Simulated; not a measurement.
in.yaml

```yaml
crystal:
  periodic: [false, false, false]
  atoms:
    - {symbol: Al, position_ang: [-1.238337, 0.000000, 0.000000]}
    - {symbol: H, position_ang: [-2.031261, 1.373384, 0.000000]}
    - {symbol: H, position_ang: [-2.031260, -1.373384, 0.000000]}
    - {symbol: H, position_ang: [0.236663, 0.000000, 0.000000]}
    - {symbol: F, position_ang: [1.961663, 0.000000, 0.000000]}
basis:
  gaussian: {orbitals: cc-pVDZ}
magnetization: {spin_polarized: true, initial_magnetization: 1}
hamiltonian: {xc: {name: wB97X-V}}
```

```sh
$ dft run in.yaml --threads 1 --pin off --events-out ev --progress --plain --max-ram 2393MiB
```

Task: Roughly how long does this take on 1 thread of Arm Neoverse V1, shared host, and how much host memory?

Result: 6 s wall and 0.19 GiB.

```
      + integral(e_c_pw_opposite_spin*poly(b97_u_opposite, cos0, cos1)) + vv10(b, c)
437 factors; integrals over basis functions are off by at most 1.2e-3 eV
148 factors; integrals over basis functions are off by at most 2.7e-5 eV
mean field evaluation 1: about -9352.2593 eV, gradient 2.7e1 eV
mean field evaluation 2: about -9348.9786 eV, gradient 4.7e1 eV
mean field evaluation 4: about -9356.5443 eV, gradient 2.7e0 eV
mean field evaluation 8: about -9356.6467 eV, gradient 1.6e-1 eV
mean field evaluation 16: about -9356.6470 eV, gradient 1.2e-4 eV
mean field -9356.64701331 eV, -343.8504355762 hartree, gradient 2.7e-5 eV, S^2 0.754161; 1 other end points of the search recorded, 0 dependent functions left out
reference -9356.64701154 eV, -343.8504355111 hartree; 13, 12 occupied and 34, 35 virtual orbitals, 437 factors
Total energy: -9356.64701154 eV, -343.8504355111 hartree
```
